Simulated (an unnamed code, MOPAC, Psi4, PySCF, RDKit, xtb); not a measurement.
Noncovalent pair: C2H2 (SMILES C#C) (first 4 atoms) with C2H2 (SMILES C#C); geometry from B3LYP-D3(BJ)/def2-TZVP, rigid monomers moved along the line of their centres of mass till H4···C6 is 2.45 Å.
(charge 0, multiplicity 1):
```xyz
8

C      0.02740    -0.06385    -1.16162
C     -0.01756     0.00860     0.03286
H      0.06688    -0.12775    -2.22157
H     -0.05589     0.07137     1.09554
C     -0.35697     0.50604     3.53366
C      0.34703    -0.45855     3.44942
H     -0.98152     1.36273     3.61234
H      0.97167    -1.31555     3.37440
```

```csv
level,interaction energy (kcal/mol),"minus MP2/CBS(aug-cc-pVDZ, aug-cc-pVTZ) + ΔCCSD(T)/aug-cc-pVDZ",cost
MMFF94,2.79,3.82,-
UFF,2.94,3.97,-
GFN-FF,-0.71,0.32,-
AM1,-0.35,0.68,-
PM3,-1.00,0.03,-
PM6,-0.11,0.92,-
PM7,-0.58,0.45,-
GFN1-xTB,-0.29,0.74,-
GFN2-xTB,-1.42,-0.39,-
HF/STO-3G (no counterpoise),0.19,1.22,-
HF/3-21G (no counterpoise),-0.73,0.30,-
HF/6-31G*,0.59,1.62,-
HF/6-31G* (no counterpoise),0.01,1.05,-
HF/aug-cc-pVDZ,0.81,1.84,-
PBE/def2-TZVPPD,-0.68,0.35,×1
BP86/6-31G* (no counterpoise),-0.80,0.23,-
r2SCAN/def2-TZVPPD,-0.76,0.27,×2
r2SCAN-D3(BJ)/def2-TZVPPD,-1.08,-0.05,×2
r2SCAN-D4/def2-TZVPPD,-1.04,-0.01,×2
B3LYP/6-31G*,-0.36,0.67,-
B3LYP/6-31G* (no counterpoise),-1.07,-0.04,-
B3LYP/6-311+G** (no counterpoise),-0.05,0.98,-
B3LYP/def2-TZVPPD,0.02,1.05,×2
B3LYP-D3(BJ)/def2-TZVPPD,-1.24,-0.21,×2
B3LYP-D4/def2-TZVPPD,-1.09,-0.06,×2
PBE0/def2-TZVPPD,-0.71,0.32,×2
PBE0-D3(BJ)/def2-TZVPPD,-1.46,-0.43,×2
PBE0-D4/def2-TZVPPD,-1.39,-0.35,×2
wB97X-V/def2-TZVPPD,-0.99,0.04,×3
wB97M-V/def2-TZVPPD,-1.01,0.02,×3
MP2/6-31G*,-0.22,0.81,-
MP2/6-31G* (no counterpoise),-1.59,-0.56,-
MP2/aug-cc-pVDZ,-0.67,0.36,-
MP2/aug-cc-pVTZ,-1.12,-0.09,×1
"MP2/CBS(aug-cc-pVDZ, aug-cc-pVTZ)",-1.27,-0.24,-
SCS-MP2/aug-cc-pVDZ,-0.19,0.84,-
SCS-MP2/aug-cc-pVTZ,-0.61,0.42,-
CCSD(T)/aug-cc-pVDZ,-0.43,0.60,×7
"MP2/CBS(aug-cc-pVDZ, aug-cc-pVTZ) + ΔCCSD(T)/aug-cc-pVDZ",-1.03,0.00,×8
SAPT0/jun-cc-pV(D+d)Z,-0.76,0.27,-
```

 The comparison column counts from a level with limits of its own.

The rows run from -1.59 (MP2/6-31G* (no counterpoise)) to 2.94 kcal/mol (UFF). In aug-cc-pVDZ the value moves HF 0.81, MP2 -0.67, CCSD(T) -0.43, a shift of -1.25 from HF to CCSD(T). From aug-cc-pVDZ to aug-cc-pVTZ MP2 changes by -0.45. The dispersion term adds -0.32 in r2SCAN-D3(BJ), -0.27 in r2SCAN-D4, -1.27 in B3LYP-D3(BJ). The 6 functionals in def2-TZVPPD without D3 or D4 span 1.04, from wB97M-V to B3LYP.

Interaction energies are E(AB) − E(A) − E(B) at the monomers' geometry in the complex; basis-set methods are counterpoise corrected. Rows marked so take none. RDKit's UFF carries no charges.

Cores are frozen in the correlated methods. CBS: X⁻³ extrapolation of the correlation energy, Hartree–Fock from the larger set. Rows in 3-21G, 6-311+G**, 6-31G*, STO-3G carry no dispersion term and start afresh at each structure (6-31G* with six Cartesian d functions). MP2/6-31G* freezes PySCF's default core. The state that AM1, PM3, PM6, PM7 reach isn't checked; PM7 holds dispersion and hydrogen-bond terms.

Programs: unnamed code (Gaussian basis) for Hartree–Fock, density functionals and correlated methods; MOPAC for AM1, PM3, PM6, PM7 (differences of heats of formation); Psi4 for SAPT; PySCF for 3-21G rows, 6-311+G** rows, 6-31G* rows, STO-3G rows, the dispersion terms; RDKit for the force fields; xtb for the GFN methods. Each number belongs to the level named beside it.

Costs are rough ratios of core time to PBE/def2-TZVPPD (about 4 s over the structures, on one shared machine); a dash marks a level with no comparable run of its own.

The unnamed code is a first-principles code.
